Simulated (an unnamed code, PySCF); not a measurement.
Bulk modulus (GPa) of solids drawn from the class of tetrahedrally bonded semiconductors and semimetals, at two levels: PBE (plane waves, PAW; the unnamed code), and CCSD(T) (PySCF, GTH pseudopotentials, Gaussian basis).

```tsv
solid	PBE	CCSD(T)	shift (%)
3C-SiC	213	226	+6.1
zinc-blende AlN (metastable phase)	193	207	+7.3
zinc-blende InAs	48.5	55.8	+15.1
zinc-blende AlP	82.6	92.8	+12.3
zinc-blende GaAs	60.3	70.6	+17.1
cubic BN	372	392	+5.4
zinc-blende BP	162	174	+7.4
zinc-blende GaP	76.7	85.5	+11.5
zinc-blende AlAs	67.1	77.5	+15.5
zinc-blende InP	59.5	66.5	+11.8
```

The shifts run from +5.4 % to +17.1 %, with a median of +11.6 %.

Of 10 rows, CCSD(T) is the larger in 10 and the smaller in 0.

Spin–orbit coupling is left out, also for the solids with elements from indium on (zinc-blende InAs, zinc-blende InP); its size isn't shown.

Each level is taken at its own relaxed cell. Caveats: the gap of the solid is closed in this run (PBE: zinc-blende InAs). The unnamed code's density-functional and Hartree–Fock values are scalar-relativistic unless marked +SOC, with PAW data made under PBE.
